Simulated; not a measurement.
**1T (CdI2-type) VSe2 (undistorted form, which takes a superstructure on cooling)**

Level of theory: rVV10 (plane waves, PAW).

Cell: relaxed at this level.

```json
{
 "interlayer_binding_energy": "29.5 meV/Å²",
 "layer_repeat_distance": "6.229 Å"
}
```

Computed values are for the static lattice.

The program is a quantum-chemistry and plane-wave code.
